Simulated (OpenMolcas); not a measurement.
# SiH4O2 (Si(OH)2H2): HF/aug-pcseg-1 (C-PCM methylenechloride)

Aim: the energy difference between two shapes of SiH4O2 (Si(OH)2H2) at HF/aug-pcseg-1 (C-PCM methylenechloride), from 2 runs. 

Program for the calculation: OpenMolcas 26.06.

## (1) The molecule

The species is SiH4O2 (7 atoms), meant as a singlet with charge 0. SMILES: `[H][Si]([H])(O)O`. The coordinates come from a GFN2-xTB relaxation. This is one conformer, not always the lowest.

Bond lengths: Si1–O2 1.634 Å, Si1–O4 1.617 Å, O2–H3 0.951 Å, O4–H5 0.954 Å, Si1–H6 1.456 Å, Si1–H7 1.462 Å. Angles: O2–Si1–O4 105.5°, Si1–O2–H3 120.5°, O2–Si1–H6 111.7°, O2–Si1–H7 109.2°, O4–Si1–H6 106.2°, O4–Si1–H7 110.7°, Si1–O4–H5 119.4°, H6–Si1–H7 113.2°.

## (2) The charge distribution at HF/aug-pcseg-1 (C-PCM methylenechloride)

File calc.inp:

```
>>> EXPORT MOLCAS_PRINT=2

&GATEWAY
 BasLib
 $CurrDir
 Coord
 7
 angstrom
 Si      -0.252250       0.063680      -0.346570
 O       -0.197710       0.044490       1.286260
 H       -0.995730       0.127050       1.796570
 O        1.284180      -0.072860      -0.831830
 H        1.933660      -0.433900      -0.234220
 H       -0.726770       1.342670      -0.855030
 H       -1.045380      -1.071130      -0.815180
 Basis
 aug-pcseg-1
 Group
 NoSym
 RF-Input
 PCM-Model
 Solvent=methylenechloride
 Conductor
 End of RF-Input

&SEWARD

&SCF
 PrOrbitals
 0

&LOCALISATION
 PAO
```

The basis set aug-pcseg-1 is read from a file made from the Basis Set Exchange's data (not shown).

Started as:

```sh
$ export MOLCAS_MEM=1860
$ pymolcas calc.inp > calc.log
```

What it wrote:

```text
--- Start Module: gateway ---
[...]
--- Stop Module: gateway /rc=_RC_ALL_IS_WELL_ ---
[...]
      Basis functions          109
[...]
--- Start Module: scf ---
[...]
       Convergence after  11 Iterations
[...]
::    Total SCF energy                               -441.1286574960
[...]
      Total spin, S                                     0.0000000000
[...]
      Total electronic charge=   34.000000
      Total            charge=   -0.000000
[...]
      Dipole Moment (debye):
      Origin of the operator (angstrom)=    0.1481    0.0202   -0.0396
                   X= -2.3461E+00               Y= -4.8952E-01               Z=  7.8956E-01           Total=  2.5234E+00
      Quadrupole Moment (debye*angstrom):
[...]
--- Stop Module: scf /rc=_RC_ALL_IS_WELL_ ---
[...]
--- Start Module: localisation ---
[...]
--- Stop Module: localisation /rc=_RC_ALL_IS_WELL_ ---
[...]
```

Run time: 14 s. Hardware: 1 thread of Arm Neoverse V1, shared host; peak memory 0.64 GiB.

Atomic charges (e):

```csv
atom,Mulliken
Si1,+1.368
O2,-1.038
H3,+0.338
O4,-0.982
H5,+0.354
H6,-0.033
H7,-0.006
```

## (3) The distorted shape, same level

File calc.input:

```
&gateway
baslib = $CurrDir
coord
7
angstrom
Si      -0.191470       0.153088      -0.393779
O       -0.217730      -0.002690       1.193270
H       -0.940786       0.314454       1.731555
O        1.301393      -0.115035      -1.101826
H        2.028597      -0.465409      -0.140433
H       -0.783262       1.386782      -0.939052
H       -0.995357      -1.100198      -0.888898
basis = aug-pcseg-1
group = NoSym
rf-input
PCM-Model
Solvent=methylenechloride
Conductor
End of RF-Input
&seward
&scf
prorbitals = 0
&localisation
pao
```

The basis set aug-pcseg-1 is read from a file made from the Basis Set Exchange's data (not shown).

Started as:

```sh
$ export MOLCAS_MEM=1860
$ pymolcas calc.input > calc.log
```

What it wrote:

```text
--- Start Module: gateway ---
[...]
--- Stop Module: gateway /rc=_RC_ALL_IS_WELL_ ---
[...]
      Basis functions          109
[...]
--- Start Module: scf ---
[...]
       Convergence after  12 Iterations
[...]
::    Total SCF energy                               -441.1061754508
[...]
      Total spin, S                                     0.0000000000
[...]
      Total electronic charge=   34.000000
      Total            charge=   -0.000000
[...]
      Dipole Moment (debye):
      Origin of the operator (angstrom)=    0.1763    0.0396   -0.1530
                   X= -1.5368E+00               Y=  5.7587E-01               Z=  2.5731E+00           Total=  3.0519E+00
      Quadrupole Moment (debye*angstrom):
[...]
--- Stop Module: scf /rc=_RC_ALL_IS_WELL_ ---
[...]
--- Start Module: localisation ---
[...]
--- Stop Module: localisation /rc=_RC_ALL_IS_WELL_ ---
[...]
```

It took 14 s on 1 thread of Arm Neoverse V1, shared host; peak memory 0.64 GiB.

Atomic charges (e):

| atom | Mulliken |
| --- | --- |
| Si1 | +1.273 |
| O2 | -0.993 |
| H3 | +0.374 |
| O4 | -1.230 |
| H5 | +0.626 |
| H6 | +0.012 |
| H7 | -0.062 |

## (4) Outcome

Level: HF/aug-pcseg-1 (C-PCM methylenechloride).

```
                              quantity          value
             first shape: total energy  -441.12866 Eh
            first shape: dipole moment         2.52 D
              first shape: HOMO energy       -9.51 eV
              first shape: LUMO energy        1.13 eV
            first shape: HOMO–LUMO gap       10.64 eV
         distorted shape: total energy  -441.10618 Eh
        distorted shape: dipole moment         3.05 D
          distorted shape: HOMO energy       -8.48 eV
          distorted shape: LUMO energy        1.13 eV
        distorted shape: HOMO–LUMO gap        9.61 eV
energy change with the atoms displaced       0.612 eV
```

**Reading.** With the atoms displaced the energy rises by 0.61 eV (59.0 kJ/mol). The first shape isn't relaxed at this level, so the change isn't measured from a minimum. Mulliken charges (first shape) run from -1.04 on O2 to +1.37 on Si1; in a basis this large or diffuse they mean little. Mulliken charges (distorted shape) run from -1.23 on O4 to +1.27 on Si1; in a basis this large or diffuse they mean little.
